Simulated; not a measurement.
Job for the program: R-RI-MP2/aug-cc-pVTZ on CH3NO (SMILES NC=O) with ghost functions, monomers drawn apart or pushed together. Files ending in .json are basis or fitting sets from the Basis Set Exchange.

Input:
```yaml
crystal:
  periodic: [false, false, false]
  atoms:
    - {symbol: N, position_ang: [-1.08600257, 0.07336361, 3.71479679]}
    - {symbol: C, position_ang: [0.12050405, 0.15030676, 4.32698646]}
    - {symbol: O, position_ang: [1.18820179, 0.18520364, 3.75747718]}
    - {symbol: H, position_ang: [-1.13187819, 0.04230558, 2.70889803]}
    - {symbol: H, position_ang: [-1.93715715, 0.04928709, 4.24740049]}
    - {symbol: H, position_ang: [0.03326808, 0.17876868, 5.42868568]}
basis:
  gaussian:
    orbitals: aug-cc-pVTZ
    fitting: {mean_field: def2-universal-JKFIT, correlation: aug-cc-pVTZ-RIFIT.json}
    ghost_atoms:
      - {symbol: C, position_ang: [-0.01887497, 0.02546749, -0.10358059]}
      - {symbol: H, position_ang: [0.69670926, 0.08019702, 0.71586449]}
      - {symbol: H, position_ang: [0.51196124, 0.02465682, -1.05456223]}
      - {symbol: H, position_ang: [-0.60206231, -0.89292528, -0.02499005]}
      - {symbol: H, position_ang: [-0.68415836, 0.88923236, -0.07213916]}
magnetization: {spin_polarized: false}
correlation: {method: mp2, electrons: outside_noble_gas}
scf: {lower_state_search: off}
```

Q: Predict the final total energy.

A: -169.6207 hartree.

Q: How many basis functions does it have, and what does it roughly cost on one machine?

A: 345 functions; about 6 core-seconds (a rough figure).
